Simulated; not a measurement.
**Width of the whole s-p valence band of wurtzite BeO at several levels of theory**

No measured value is used here.

```json
[
 {"level (code)": "LDA", "value (eV)": "(withheld)", "cell (Å³/atom)": "6.90"},
 {"level (code)": "PBE", "value (eV)": "(withheld)", "cell (Å³/atom)": "6.90"},
 {"level (code)": "RPBE", "value (eV)": "18.78", "cell (Å³/atom)": "6.90"},
 {"level (code)": "PBE-D3(BJ)", "value (eV)": "18.75", "cell (Å³/atom)": "6.85"},
 {"level (code)": "PBEsol-D3(BJ)", "value (eV)": "18.80", "cell (Å³/atom)": "6.75"},
 {"level (code)": "r²SCAN-D4", "value (eV)": "19.80", "cell (Å³/atom)": "6.79"},
 {"level (code)": "dielectric-dependent PBE hybrid", "value (eV)": "20.84", "cell (Å³/atom)": "6.90"},
 {"level (code)": "HSE06-D3(BJ)", "value (eV)": "(withheld)", "cell (Å³/atom)": "6.66"},
 {"level (code)": "PBE0", "value (eV)": "20.36", "cell (Å³/atom)": "6.90"},
 {"level (code)": "r²SCAN0", "value (eV)": "20.99", "cell (Å³/atom)": "6.90"},
 {"level (code)": "r²SCANh", "value (eV)": "20.31", "cell (Å³/atom)": "6.80"},
 {"level (code)": "Hartree–Fock", "value (eV)": "(withheld)", "cell (Å³/atom)": "6.90"}
]
```

Q: Some entries are withheld; supply them.

A: 
- LDA, value (eV): 18.46
- PBE, value (eV): 18.70
- HSE06-D3(BJ), value (eV): 20.59
- Hartree–Fock, value (eV): 25.03

Widths are read from band energies on the run's k points.  Values are at the measured cell; PBE-D3(BJ) at the level's own relaxed cell; PBEsol-D3(BJ) at the level's own relaxed cell; r²SCAN-D4 at the level's own equilibrium cell; HSE06-D3(BJ) at the level's own equilibrium cell; r²SCANh at the level's own equilibrium cell. Cutoffs and k meshes differ between the levels. The program's density-functional and Hartree–Fock values are scalar-relativistic unless marked +SOC, with PAW data made under PBE.
